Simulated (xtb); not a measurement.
**C3H2NO− (SMILES C=C([O-])C#N) at GFN2-xTB**

Aim: the energy change on altering one bond length of C3H2NO− at GFN2-xTB, from 2 runs. 

The results are computed with xtb 6.7.1.

7 further runs of the same task are left out: 1 that didn't finish, 6 set aside as unsound or not needed.

## 1. The molecule

C3H2NO− has 7 atoms, charge -1, and is taken as a singlet. SMILES: `C=C([O-])C#N`. The coordinates come from a GFN2-xTB relaxation.

Bond lengths: C1–C2 1.367 Å, C2–O3 1.269 Å, C2–C4 1.451 Å, C4–N5 1.155 Å, C1–H6 1.079 Å, C1–H7 1.080 Å. Angles: C1–C2–O3 129.9°, C1–C2–C4 112.6°, O3–C2–C4 117.5°, C2–C4–N5 177.4°, C2–C1–H6 121.6°, C2–C1–H7 121.1°, H6–C1–H7 117.3°.

## 2. Energy and forces at GFN2-xTB

Contents of geom.xyz:

```xyz
7
start
C      0.44803000    -0.36725000     0.86812000
C     -0.55853000     0.04022000     0.03792000
O     -1.81108000     0.08449000     0.23794000
C     -0.07136000     0.47887000    -1.25633000
N      0.26584000     0.83274000    -2.30241000
H      0.24744000    -0.72404000     1.86664000
H      1.47966000    -0.34502000     0.54813000
```

Started as:

```bash
$ xtb geom.xyz --json --gfn2 -c -1 -u 0 --grad | tee run.log
```

The program printed:

```text
* xtb version 6.7.1
[...]
          :  # basis functions                  22          :
[...]
          :  # electrons                        26          :
[...]
          :  Hamiltonian                  GFN2-xTB          :
[...]
          :  net charge                         -1          :
          :  unpaired electrons                  0          :
[...]
   *** convergence criteria satisfied after 13 iterations ***
[...]
         ::                     SUMMARY                     ::
         :::::::::::::::::::::::::::::::::::::::::::::::::::::
         :: total energy             -14.565967693465 Eh    ::
         :: gradient norm              0.000535874562 Eh/a0 ::
         :: HOMO-LUMO gap              2.578639211263 eV    ::
         ::.................................................::
         :: SCC energy               -14.781977402058 Eh    ::
         :: -> isotropic ES            0.168384996725 Eh    ::
         :: -> anisotropic ES          0.009440923422 Eh    ::
         :: -> anisotropic XC          0.014580402037 Eh    ::
         :: -> dispersion             -0.004182445622 Eh    ::
         :: repulsion energy           0.216009708593 Eh    ::
         :: add. restraining           0.000000000000 Eh    ::
         :: total charge              -1.000000000000 e     ::
         :::::::::::::::::::::::::::::::::::::::::::::::::::::
[...]
        13        2.0000           -0.1434858              -3.9044 (HOMO)
        14                         -0.0487226              -1.3258 (LUMO)
[...]
     #   Z          covCN         q      C6AA      α(0)
     1   6 C        2.865    -0.189    32.951     9.409
     2   6 C        2.815     0.177    24.200     8.060
     3   8 O        0.858    -0.627    26.786     6.939
     4   6 C        1.925     0.086    28.950     8.689
     5   7 N        0.911    -0.355    29.151     7.809
     6   1 H        0.926    -0.037     3.782     3.041
     7   1 H        0.926    -0.055     4.215     3.210
[...]
     #   Z sym  total        # sym  WBO       # sym  WBO       # sym  WBO
 ---------------------------------------------------------------------------
     1   6 C    3.899 --     2 C    1.526     7 H    0.979     6 H    0.978
                             3 O    0.273
     2   6 C    3.969 --     1 C    1.526     3 O    1.383     4 C    1.010
     3   8 O    1.770 --     2 C    1.383     1 C    0.273
     4   6 C    3.898 --     5 N    2.769     2 C    1.010
     5   7 N    2.962 --     4 C    2.769
     6   1 H    0.999 --     1 C    0.978
     7   1 H    0.997 --     1 C    0.979
 ---------------------------------------------------------------------------
[...]
molecular dipole:
                 x           y           z       tot (Debye)
 q only:        1.438      -0.351       0.577
   full:        1.579      -0.487       0.906       4.791
molecular quadrupole (traceless):
[...]
          | TOTAL ENERGY              -14.565967693465 Eh   |
          | GRADIENT NORM               0.000535874562 Eh/α |
          | HOMO-LUMO GAP               2.578639211263 eV   |
           -------------------------------------------------
[...]
```

Standard error:

```text
normal termination of xtb
```

It took 0.046 s on 1 thread of Intel Xeon Platinum 8488C (Sapphire Rapids), shared host.

## 3. The distorted shape: energy and one-electron properties at GFN2-xTB

Contents of input.inp:

```
$scc
   guess=gasteiger
$end
```

Contents of input.xyz:

```xyz
7

C      0.46809400    -0.33156200     0.76824200
C     -0.53846600     0.07590800    -0.06195800
O     -1.79101600     0.12017800     0.13806200
C     -0.05129600     0.51455800    -1.35620800
N      0.28590400     0.86842800    -2.40228800
H      0.24744000    -0.72404000     1.86664000
H      1.49972400    -0.30933200     0.44825200
```

Started as:

```bash
$ xtb --dipole --wbo -I input.inp --ceh --chrg -1 --gfn 2 -- input.xyz | tee input.out
```

The program printed:

```text
* xtb version 6.7.1
[...]
          :  # basis functions                  22          :
[...]
          :  # electrons                        26          :
[...]
          :  Hamiltonian                  GFN2-xTB          :
[...]
          :  net charge                         -1          :
          :  unpaired electrons                  0          :
[...]
   *** convergence criteria satisfied after 13 iterations ***
[...]
         ::                     SUMMARY                     ::
         :::::::::::::::::::::::::::::::::::::::::::::::::::::
         :: total energy             -14.560436094977 Eh    ::
         :: gradient norm              0.063696277733 Eh/a0 ::
         :: HOMO-LUMO gap              2.564665327896 eV    ::
         ::.................................................::
         :: SCC energy               -14.766087403346 Eh    ::
         :: -> isotropic ES            0.166511665639 Eh    ::
         :: -> anisotropic ES          0.010174686465 Eh    ::
         :: -> anisotropic XC          0.015237231399 Eh    ::
         :: -> dispersion             -0.004196902752 Eh    ::
         :: repulsion energy           0.205651308369 Eh    ::
         :: add. restraining           0.000000000000 Eh    ::
         :: total charge              -1.000000000000 e     ::
         :::::::::::::::::::::::::::::::::::::::::::::::::::::
[...]
        13        2.0000           -0.1450306              -3.9465 (HOMO)
        14                         -0.0507808              -1.3818 (LUMO)
[...]
     #   Z          covCN         q      C6AA      α(0)
     1   6 C        2.835    -0.174    32.513     9.344
     2   6 C        2.815     0.178    24.177     8.056
     3   8 O        0.858    -0.624    26.703     6.928
     4   6 C        1.925     0.087    28.917     8.684
     5   7 N        0.911    -0.353    29.085     7.800
     6   1 H        0.895    -0.065     4.498     3.319
     7   1 H        0.926    -0.050     4.088     3.162
[...]
     #   Z sym  total        # sym  WBO       # sym  WBO       # sym  WBO
 ---------------------------------------------------------------------------
     1   6 C    3.892 --     2 C    1.526     7 H    0.979     6 H    0.968
                             3 O    0.275
     2   6 C    3.970 --     1 C    1.526     3 O    1.384     4 C    1.009
     3   8 O    1.773 --     2 C    1.384     1 C    0.275
     4   6 C    3.899 --     5 N    2.769     2 C    1.009
     5   7 N    2.963 --     4 C    2.769
     6   1 H    0.996 --     1 C    0.968
     7   1 H    0.998 --     1 C    0.979
 ---------------------------------------------------------------------------
[...]
molecular dipole:
                 x           y           z       tot (Debye)
 q only:        1.405      -0.383       0.671
   full:        1.549      -0.523       1.011       4.886
molecular quadrupole (traceless):
[...]
          | TOTAL ENERGY              -14.560436094977 Eh   |
          | GRADIENT NORM               0.063696277733 Eh/α |
          | HOMO-LUMO GAP               2.564665327896 eV   |
           -------------------------------------------------
[...]
```

Standard error:

```text
normal termination of xtb
```

It took 0.034 s on 1 thread of Intel Xeon Platinum 8488C (Sapphire Rapids), shared host.

Atomic charges (e):

```tsv
atom	Mulliken	Ceh
C1	-0.174	-0.245
C2	+0.178	-0.036
O3	-0.624	-0.585
C4	+0.087	+0.051
N5	-0.353	-0.146
H6	-0.065	-0.037
H7	-0.050	-0.004
```

## 4. Summary of results

Level: GFN2-xTB.

| quantity | value |
| --- | --- |
| first shape: total energy | -14.56597 Eh |
| first shape: HOMO energy | -3.90 eV |
| first shape: LUMO energy | -1.33 eV |
| first shape: HOMO–LUMO gap | 2.58 eV |
| first shape: dispersion energy | -10.98 kJ/mol |
| first shape: largest force on an atom | 0.020 eV/Å |
| first shape: mean polarisability (D4 model) | 47.2 bohr³ |
| distorted shape: total energy | -14.56044 Eh |
| distorted shape: HOMO energy | -3.95 eV |
| distorted shape: LUMO energy | -1.38 eV |
| distorted shape: HOMO–LUMO gap | 2.56 eV |
| distorted shape: dispersion energy | -11.02 kJ/mol |
| distorted shape: mean polarisability (D4 model) | 47.3 bohr³ |
| energy change with the C1–H6 bond stretched from 1.079 to 1.187 Å | 0.151 eV |

**Reading.** With the C1–H6 bond stretched from 1.079 to 1.187 Å the energy rises by 0.15 eV (14.5 kJ/mol). Mulliken charges (first shape) run from -0.63 on O3 to +0.18 on C2.
